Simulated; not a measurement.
ClNa, charge -1, doublet, at the geometry of the source list (a state made from the parent by changing its charge; the spin is typed, not shown lowest) (a gas-phase anion, which may not be bound at this level), with bond 1-2 at 1.5 times its length.

Here is a job for the program.
Input:
```yaml
crystal:
  periodic: [false, false, false]
  atoms:
    - {symbol: Na, position_ang: [-1.37840000, -1.21740000, -1.29460000]}
    - {symbol: Cl, position_ang: [0.68920000, 0.60870000, 0.64730000]}
basis:
  gaussian:
    orbitals: 6-31G__.json
hamiltonian:
  xc: b3lyp
total_charge: -1
magnetization: {spin_polarized: true, initial_magnetization: 1}
```
The basis file holds 6-31G** in the JSON format of the Basis Set Exchange.

Problem. What does this run give for the number of basis functions, total energy, <S^2>?

Solution. 
The number of basis functions comes out as 38, the total energy is -622.570164 Ha and the <S^2> comes out as 0.750.

A gas-phase anion may not be bound at this level; its values then depend on the basis.
